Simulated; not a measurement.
The structure below was handed to an optimiser as a first guess. [SiCl4]+ (intended: bonds Cl1–Si2, Si2–Cl3, Si2–Cl4, Si2–Cl5), all coordinates scaled by 0.88.

```xyz
5

Cl    -1.0393    -1.0600    -0.9698
Si     0.0000     0.0000     0.0000
Cl    -0.6926     1.6318     0.0392
Cl     0.1133    -0.6339     1.6521
Cl     1.6185     0.0620    -0.7216
```
Charge +1, spin multiplicity 2.

Problem. Does this structure survive relaxation with PBE0/def2-TZVP, unrestricted, and what comes out?

Solution. After 4 energy evaluations the energy has fallen by 93.7 kcal/mol and the intended bonds are there. The end point (D2d): saddle of order 2, 179i, 179i cm⁻¹. The lowest imaginary mode moves mainly Si2, Cl1, Cl5.
Pushed off the saddle, the structure relaxes by a further 5.98 kcal/mol and now the bonds are those of the previous point (now against before: Cl–Si 1.97/2.09 against 2.02 Å; sorted bond angles differing by up to 28°, perhaps another electronic state). The end point (C2v): minimum.

Final geometry:
```xyz
5

Cl    -1.3119    -0.8666    -1.0926
Si     0.2006    -0.0717     0.1111
Cl    -0.9952     1.6233    -0.1453
Cl     0.1836    -0.7690     1.9492
Cl     1.9386     0.0535    -0.7990
```

At the end point <S²> = 0.76. Bonds are judged by distance (1.2 times the sum of covalent radii, 1.32 for bridging hydrogen, 1.5 where pieces are held stiffly; atoms across a flat four-ring of two O, N, S or halogen bridges, and doubly bridged s-block atoms, are not joined).
